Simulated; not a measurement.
The first iterations of a band of C4H6O2 (12 atoms, charge 0, multiplicity 1).

Method: RKS PBE0-D4/def2-SVP.

- movable images: 7
- climbing image: yes
- spring: 5.0 eV/Å²
- optimiser: quadratic models (default)
- start path: through a guess of the saddle point
- force threshold: 0.03 eV/Å
- iteration limit: 60
- end points: relaxed

Initial state:

```xyz
12
Properties=species:S:1:pos:R:3
C 0.008 -1.483 0.972
C 0.456 -0.442 0.258
O 1.598 0.236 0.516
C -0.260 0.152 -0.913
C -0.791 1.539 -0.622
O -1.852 1.944 -1.010
H -0.930 -1.971 0.709
H 0.568 -1.874 1.826
H 2.009 -0.123 1.311
H 0.464 0.261 -1.742
H -1.088 -0.479 -1.258
H -0.106 2.183 -0.013
```

Final state:

```xyz
12
Properties=species:S:1:pos:R:3
C 0.466 -1.469 0.964
C 0.547 -0.039 0.508
O 1.125 0.817 1.132
C -0.142 0.300 -0.805
C -0.847 1.636 -0.764
O -1.885 1.855 -1.325
H -0.586 -1.739 1.152
H 1.054 -1.605 1.880
H 0.830 -2.145 0.174
H 0.666 0.394 -1.556
H -0.834 -0.476 -1.162
H -0.317 2.416 -0.163
```

| iteration | highest image above the first end (eV) | largest band force component (eV/Å) |
| --- | --- | --- |
| 1 | 3.792 | 12.118 |
| 2 | 2.911 | 3.301 |
| 3 | 2.708 | 3.114 |
| 4 | 2.704 | 2.599 |
| 5 | 2.397 | 1.697 |
| 6 | 2.209 | 2.805 |
| 7 | 2.604 | 2.058 |
| 8 | 2.832 | 1.010 |
| 9 | 2.395 | 2.165 |
| 10 | 1.831 | 2.023 |
| 11 | 1.365 | 1.676 |
| 12 | 1.338 | 1.186 |
| 13 | 1.469 | 1.295 |

Task: Does the band converge within its limit, and where does its top end?

Result: It converged. It ended after 39 iterations with the highest image 2.352 eV above the first end. The profile has 2 maxima (images 2, 6) with wells between them (image 4): this band takes more than one step, which may be the mechanism or a detour left from its start path. Neighbouring images differ by up to 2.8 eV, so the band resolves the path poorly. A vibrational analysis at the climbing image gives one clearly imaginary mode, 2139i cm⁻¹: a first-order saddle point. The orbitals stay closed-shell, which can raise the energy where a bond breaks towards radicals; this wasn't checked here.

The run took 10 min on 2 threads of Intel(R) Xeon(R) Platinum 8488C (Sapphire Rapids), on a shared host, peak memory 0.28 GiB.
